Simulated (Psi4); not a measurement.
# SiHF (SMILES F[SiH]): MP3/def2-TZVPPD

What is the vertical electron affinity of SiHF at MP3/def2-TZVPPD? 

Program for the calculation: Psi4 1.11.

## 1. The structure to begin with

SiHF has 3 atoms, charge 0, and is taken as a singlet. As SMILES, `F[SiH]`. The coordinates come from a PBE0-D4/def2-TZVP relaxation.

Bond lengths: F1–Si2 1.612 Å, Si2–H3 1.541 Å. Angles: F1–Si2–H3 96.3°.

## 2. A single-point energy at MP3/def2-TZVPPD

Input file fhsi.xyz:

```xyz
3
FHSi
F     -1.090200     0.024400    -0.602300
Si     0.186800     0.629400     0.173800
H      0.892400    -0.718600     0.415300
```

Input file job.py:

```python
import psi4

psi4.set_memory('1600 MB')
psi4.set_num_threads(1)
psi4.core.set_output_file('psi4.out', False)

with open('fhsi.xyz') as f:
    atoms = ''.join(f.readlines()[2:])
m = psi4.geometry('0 1\n' + atoms + 'symmetry c1')

psi4.set_options({
    'puream': True,
    'e_convergence': 1e-09,
    'd_convergence': 1e-08,
    'scf_type': 'pk',
    'num_frozen_docc': 6,
    'mp_type': 'conv',
})

energy_value, wavefunction = psi4.energy("mp3/def2-TZVPPD", return_wfn=True)
print('E =', round(energy_value, 9))
for k, v in sorted(psi4.core.scalar_variables().items()):
    print(f'{k:45s} {v:18.10f}')
```

Command:

```console
$ python job.py
```

psi4.out:

```text
[...]
  Running in c1 symmetry.
[...]
  Nuclear repulsion =   48.194575348987868
[...]
  Multiplicity = 1
[...]
  Nalpha       = 12
  Nbeta        = 12
[...]
    Number of basis functions: 105
[...]
   @RHF iter   1:  -388.97341893758312   -7.39354e-01   3.15452e-03 ADIIS/DIIS
[...]
   @RHF iter  10:  -389.01027409545520   -8.86757e-12   5.77405e-09 DIIS
[...]
    Orbital Energies [Eh]
    ---------------------
    Doubly Occupied:
       1A    -68.835642     2A    -26.292427     3A     -6.178436
       4A     -4.280982     5A     -4.280879     6A     -4.279088
       7A     -1.589666     8A     -0.760904     9A     -0.675330
      10A     -0.659814    11A     -0.566024    12A     -0.352218
[...]
  @RHF Final Energy:  -389.01027409545520
   => Energetics <=
    Nuclear Repulsion Energy =             48.1945753489878683
    One-Electron Energy =                -636.9068796961178123
    Two-Electron Energy =                 199.7020302516747563
    Total Energy =                       -389.0102740954552019
[...]
 Multipole Moments:
 ------------------------------------------------------------------------------------
     Multipole            Electronic (a.u.)      Nuclear  (a.u.)        Total (a.u.)
 ------------------------------------------------------------------------------------
 L = 1.  Multiply by 2.5417464519 to convert [e a0] to [Debye]
 Dipole X            :         -1.6741124            2.1060013            0.4318889
 Dipole Y            :          0.7339074           -0.6919729            0.0419344
 Dipole Z            :          0.0000000            0.0000000            0.0000000
 Magnitude           :                                                    0.4339200
[...]
	SCS-MP2 Total Energy (a.u.)        :  -389.36508998273524
	SOS-MP2 Total Energy (a.u.)        :  -389.36496305989203
[...]
	SOS-PI-MP2 Total Energy (a.u.)     :  -389.39224682638718
[...]
	MP2 Total Energy (a.u.)            :  -389.36534382842166
[...]
	SCS-MP3 Total Energy (a.u.)        :  -389.36761817436218
[...]
	MP3 Total Energy (a.u.)            :  -389.37545659492940
[...]
```

It took 8.1 s on 1 thread of Intel Xeon 6975P-C (Granite Rapids), shared host; peak memory 1.3 GiB.

## 3. The doublet anion

fhsi.xyz is that of step 2.

Input file run.py:

```python
import numpy as np
from ase.calculators.psi4 import Psi4
from ase.io import read

mol = read('fhsi.xyz')
calc = Psi4(atoms=mol, method='mp3', basis='def2-TZVPPD', memory='1600MB', num_threads=1, charge=-1, multiplicity=2, label='fhsi', reference='uhf')
calc.psi4.set_options({'puream': True, 'e_convergence': 1e-09, 'd_convergence': 1e-08, 'scf_type': 'pk', 'num_frozen_docc': 6, 'maxiter': 200, 'mp_type': 'conv'})
mol.calc = calc

print(f'energy: {mol.get_potential_energy():.6f} eV')
```

Command:

```console
$ python run.py
```

fhsi.dat:

```text
[...]
  Running in c1 symmetry.
[...]
  Nuclear repulsion =   48.194575348987868
[...]
  Multiplicity = 2
[...]
  Nalpha       = 13
  Nbeta        = 12
[...]
    Number of basis functions: 105
[...]
   @UHF iter   1:  -388.95340997172218   -7.19345e-01   3.56939e-03 DIIS/ADIIS
[...]
   @UHF iter  14:  -389.01627758156093   -2.30216e-11   9.54439e-09 DIIS
[...]
   @S^2 Observed:                7.869949447E-01
[...]
    Orbital Energies [Eh]
    ---------------------
    Alpha Occupied:
       1A    -68.549976     2A    -26.055266     3A     -5.894983
       4A     -4.005902     5A     -3.998633     6A     -3.996218
       7A     -1.361231     8A     -0.532002     9A     -0.450459
      10A     -0.444827    11A     -0.336045    12A     -0.116451
      13A     -0.032446
    Alpha Virtual:
      14A      0.221232    15A      0.259132    16A      0.292118
      17A      0.302507    18A      0.314064    19A      0.316834
      20A      0.323668    21A      0.333804    22A      0.345888
      23A      0.395235    24A      0.417891    25A      0.459661
[...]
  @UHF Final Energy:  -389.01627758156093
   => Energetics <=
    Nuclear Repulsion Energy =             48.1945753489878683
    One-Electron Energy =                -643.0455780458577237
    Two-Electron Energy =                 205.8347251153089132
    Total Energy =                       -389.0162775815609280
  UHF NO Occupations:
  HONO-2 :   11  A 1.9996980
  HONO-1 :   12  A 1.9818544
[...]
 Multipole Moments:
 ------------------------------------------------------------------------------------
     Multipole            Electronic (a.u.)      Nuclear  (a.u.)        Total (a.u.)
 ------------------------------------------------------------------------------------
 L = 1.  Multiply by 2.5417464519 to convert [e a0] to [Debye]
 Dipole X            :         -2.6756648            1.8739536           -0.8017112
 Dipole Y            :          0.1988910           -0.6887162           -0.4898252
 Dipole Z            :         -1.4628375            0.9633463           -0.4994911
 Magnitude           :                                                    1.0640305
[...]
	SCS-MP2 Total Energy (a.u.)        :  -389.37590475701808
	SOS-MP2 Total Energy (a.u.)        :  -389.37423335291510
[...]
	SOS-PI-MP2 Total Energy (a.u.)     :  -389.40176841225008
[...]
	MP2 Total Energy (a.u.)            :  -389.37924756522415
[...]
	SCS-MP3 Total Energy (a.u.)        :  -389.37890908792139
[...]
	MP3 Total Energy (a.u.)            :  -389.39126488883733
[...]
```

The script printed:

```text
energy: -10595.876023 eV
```

It took 19 s on 1 thread of Intel Xeon 6975P-C (Granite Rapids), shared host; peak memory 1.4 GiB.

## 4. Results

At MP3/def2-TZVPPD, 6 core orbitals frozen:

| quantity | value |
| --- | --- |
| singlet SiHF: total energy | -389.37546 Eh |
| singlet SiHF: HOMO energy (Hartree–Fock orbitals) | -9.58 eV |
| singlet SiHF: LUMO energy (Hartree–Fock orbitals) | 0.45 eV |
| singlet SiHF: HOMO–LUMO gap (Hartree–Fock orbitals) | 10.03 eV |
| singlet SiHF: correlation energy (6 core orbitals frozen) | -365.2 mEh |
| doublet anion: total energy | -389.39126 Eh |
| doublet anion: HOMO energy (Hartree–Fock orbitals) (highest over α and β) | -0.88 eV |
| doublet anion: LUMO energy (Hartree–Fock orbitals) (lowest over α and β) | 6.02 eV |
| doublet anion: correlation energy (6 core orbitals frozen) | -375.0 mEh |
| doublet anion: ⟨S²⟩ of the reference determinant | 0.787 |
| vertical electron affinity (to the doublet anion) | 0.430 eV |

At fixed nuclei the extra electron is bound by 0.43 eV (9.9 kcal/mol).
